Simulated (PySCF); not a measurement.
Compound: C5H9O (doublet state).
Cartesian coordinates in Å at the GFN2-xTB level; atoms count from 1:
```xyz
15
C5H9O angstrom
O     -1.6268   -0.9572    1.3088
C     -1.8108   -0.6803   -0.0558
C     -0.4829   -0.5551   -0.8213
C      0.3483    0.5462   -0.3003
C      1.7320    0.9572   -0.5428
C      1.2375    0.6520    0.8634
H     -1.0475   -0.2763    1.6722
H     -2.3943   -1.5140   -0.4535
H     -2.3917    0.2447   -0.1856
H     -0.6942   -0.3986   -1.8819
H      0.0551   -1.5111   -0.7212
H      1.9420    1.9928   -0.7759
H      2.4164    0.2696   -1.0292
H      1.5783   -0.2519    1.3604
H      1.1344    1.4901    1.5409
```

The hyperfine couplings belong to this conformer and change with its torsions.

The species is `C1[C](C1)CCO` [radical].

Method: UKS B3LYP, pcH-1 on C H O, non-relativistic, mean-field spin-orbit, GIAO in PySCF 2.14.0. Geometry: GFN2-xTB, one conformer, isolated molecule. The geometry wasn't refined by DFT: couplings that depend on bond lengths, twists or pyramidal angles can differ widely from those at the functional's own minimum. Stability of the SCF solution: not tested.

Problem. Break the g tensor into its mass correction, gauge correction and orbital-Zeeman/spin–orbit terms.

Solution. 
| Δg (ppm) | 1 | 2 | 3 |
| --- | --- | --- | --- |
| relativistic mass correction | -143 | -143 | -143 |
| gauge correction | 4 | 17 | 19 |
| orbital Zeeman/spin–orbit | -30 | 652 | 828 |
| total | -169 | 526 | 704 |

So g = 2.00215, 2.00285, 2.00302 and g_iso = 2.00267; the tensor is rhombic: the two nearest values differ by 20 % of g3 − g1. Axes: g3 points within 9° of the C3–C4 bond.

Problem. At 9.434 GHz, how far is the centre of the isotropic spectrum from where a free electron (g = 2.002319) resonates?

Solution. B = hν/(g μB) with μB/h = 13.99624 MHz/mT gives 336.63 mT for the free electron and 336.57 mT at g_iso, 0.06 mT lower.

Problem. Average each term over the three axes. Which is largest in size?

Solution. The orbital-Zeeman/spin–orbit term 483, the mass correction -143 and the gauge correction 14 ppm, for a total of 354 ppm. The orbital-Zeeman/spin–orbit term is the largest in size. The mass correction is the same along every axis, so the anisotropy comes from the other two: their spans along these axes are 15 (gauge) and 858 ppm (orbital Zeeman/spin–orbit).

Problem. In a frozen sample, at which fields do the three g values resonate at 9.5, 34, 94 and 263 GHz (hyperfine left aside), and which band first spreads them over more than twice a line width of 0.3 mT?

Solution. 
```tsv
band	GHz	B(g3) mT	B(g2) mT	B(g1) mT	spread mT
X	9.5	338.86	338.89	339.01	0.15
Q	34.0	1212.78	1212.89	1213.31	0.53
W	94.0	3352.98	3353.27	3354.44	1.46
J	263.0	9381.20	9382.03	9385.29	4.09
```

The spread grows in proportion to the frequency. W band is the first where it exceeds 0.6 mT.

Largest spin populations (Mulliken): C4 (+0.92) and H11 (+0.06). No atom but C4 exceeds +0.15. The angles at C4 add up to 328.1°, so it is pyramidal.

The HOMO–LUMO gaps are 7.13 eV among the α and 5.34 eV among the β orbitals.

Run time: the PySCF run behind this (15 atoms in its input) took 78 s of wall time on one thread of Intel Xeon at 2.5 GHz, with a peak memory of 0.96 GiB. The host was shared, so the time is rough.
